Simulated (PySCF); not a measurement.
Molecule: SMILES Cc1ccoc1, C5H6O.

Atoms are numbered as in `[CH3:1][c:2]1[cH:3][cH:4][o:5][cH:6]1`; H(Xn) means a hydrogen on atom n.

Geometry PBE0-D3(BJ)/def2-SVP throughout; GIAO in PySCF, gas phase, one conformer, non-relativistic; equivalent atoms averaged; functional PBE0.

For orientation, IGLO-III gives these absolute shieldings σ: C4 34.0, C6 37.9, C2 54.1, C3 64.2, C1 172.4, O5 33.2, H(C6) 24.08, H(C3) 24.95, H(C1) 29.30 ppm.

A run gave: C4 33.1, C6 37.1, C2 53.2, C3 63.4, C1 172.3, O5 31.6, H(C6) 23.95, H(C3) 24.74, H(C1) 29.15 ppm (absolute shieldings σ).

Problem. Which basis set was used in that run?
A. aug-cc-pVDZ
B. cc-pVTZ
C. def2-TZVP
D. pcSseg-2
E. STO-3G

Solution. D. C4 tells them apart best: pcSseg-2 gives 33.1, def2-TZVP gives 40.6, cc-pVTZ gives 42.2, STO-3G gives 115.8, aug-cc-pVDZ gives 55.8 ppm.

Cost: 6 timed runs behind this (inputs of 12 atoms) took 2.2 to 43 s of wall time each (median 30 s), on one thread (processor not recorded). For example: PBE0/STO-3G NMR shielding, 2.2 s; PBE0/cc-pVTZ NMR shielding, 43 s. This isn't a like-for-like benchmark.
